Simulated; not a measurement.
This script for a ranking of conformers of C₂H₄F₂S, SMILES FCSCF with the DFT code, driven from Python holds a mistake.

The script, `run_conformers.py`:
```python
# -*- coding: utf-8 -*-
"""Conformer energies of C2H4F2S."""

import dft as az
from rdkit import Chem
from rdkit.Chem import AllChem


def main():
    rd = Chem.AddHs(Chem.MolFromSmiles("FCSCF"))
    ids = list(AllChem.EmbedMultipleConfs(rd, numConfs=20, randomSeed=383, pruneRmsThresh=0.4))
    field = [energy for _, energy in AllChem.MMFFOptimizeMoleculeConfs(rd)]
    distinct = {round(e, 2): i for i, e in zip(ids, field)}
    chosen = sorted(distinct.items())[:5]
    found = []
    for force_field, index in chosen:
        mol = az.Crystal.molecule()
        for atom, xyz in zip(rd.GetAtoms(), rd.GetConformer(index).GetPositions()):
            mol = mol.atom(atom.GetSymbol(), xyz.round(5).tolist())
        model = (
            mol.calculation()
            .basis(gaussian="cc-pVDZ")
            .functional("hf")
            .spin("collinear", total=1)
        )
        found.append(model.run().report["free_energy_ev"])
    print("conformer   MMFF (kcal/mol)   this level (kJ/mol)")
    for (force_field, index), e in zip(chosen, found):
        print(f"{index:9d} {force_field - chosen[0][0]:17.2f} {96.485332 * (e - min(found)):17.3f}")


if __name__ == "__main__":
    main()
```

Output of `python run_conformers.py`:
```text
Traceback (most recent call last):
  File "run_conformers.py", line 33, in <module>
    main()
    ~~~~^^
  File "run_conformers.py", line 26, in main
    found.append(model.run().report["free_energy_ev"])
                 ~~~~~~~~~^^
  ...
dft.GaussianBasisError: a molecule whose nuclei and cores have a total charge of 50 cannot have a net charge of 0 together with 1 unpaired electrons
```
(Library frames cut from the traceback.)

What is wrong, and how is it mended?

The fault: the count of unpaired electrons doesn't fit the count of electrons. Mended:

```diff
--- before
+++ after
@@ -23,3 +23,2 @@
             .functional("hf")
-            .spin("collinear", total=1)
         )
```

With that change:

```console
$ python run_conformers.py
conformer   MMFF (kcal/mol)   this level (kJ/mol)
        4              0.00             0.000
        5              2.00            17.039
```

The conformers keep their force-field geometries. Wall time of the script: 2.5 s on 1 thread of Arm Neoverse V2, on a shared host, peak memory 0.28 GiB.
